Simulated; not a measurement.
Job for the program: R-B2PLYP/def2-TZVPPD on C2H6O (SMILES COC). Files ending in .json are basis or fitting sets from the Basis Set Exchange.

Input:
```yaml
crystal:
  periodic: [false, false, false]
  atoms:
    - {symbol: C, position_ang: [1.17720417, -0.33825640, 3.69929435]}
    - {symbol: O, position_ang: [0.10220977, 0.55677479, 3.51893738]}
    - {symbol: C, position_ang: [-1.15207062, -0.05919084, 3.70641211]}
    - {symbol: H, position_ang: [1.12475411, -1.17455347, 2.99069878]}
    - {symbol: H, position_ang: [1.19181713, -0.74524585, 4.71903498]}
    - {symbol: H, position_ang: [2.09694394, 0.21806716, 3.52499316]}
    - {symbol: H, position_ang: [-1.30481879, -0.88190840, 2.99587231]}
    - {symbol: H, position_ang: [-1.91597154, 0.69883678, 3.54082445]}
    - {symbol: H, position_ang: [-1.25475127, -0.45620957, 4.72494242]}
basis:
  gaussian:
    orbitals: def2-TZVPPD.json
hamiltonian:
  xc: {name: B2PLYP}
magnetization: {spin_polarized: false}
correlation: {electrons: outside_noble_gas}
scf: {lower_state_search: off}
```

Problem. What total energy does the run end on?

Solution. -154.9609 hartree.
